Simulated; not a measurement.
1T (CdI2-type) CdI₂ was calculated with revPBE (PAW).

Numerical settings: plane-wave cutoff 520 eV, 12×12×6 k mesh (along the axes of the cell as run), Fermi–Dirac smearing 0.01 eV, scalar-relativistic PAW data made under PBE.

Properties against volume:

Shape and atoms are relaxed at each volume.

```tsv
V (Å³/atom)	P (GPa)	direct gap at Γ (eV)	smallest gap on the k mesh (eV)	c (Å)
50.077	0.03	2.673	2.535	8.967
51.121	0.02	2.682	2.538	9.149
52.164	0.00	2.691	2.541	9.326
53.207	0.00	2.700	2.543	9.509
54.250	0.00	2.708	2.544	9.699
```

The fundamental gap (2.54 eV at 52.164 Å³/atom, with added k points) lies elsewhere than Γ–Γ.

Note: revPBE has no dispersion term and hardly binds the layers. The free relaxation started at 35.6 Å³/atom and stopped at 52.2 Å³/atom, where the energy is almost flat in the layer spacing, so this volume is not a well-defined minimum. The series describes layers pulled far apart, not the real crystal near its measured spacing.

Spin–orbit coupling is not included; with these elements it can move the gap by several tenths of an eV or more.
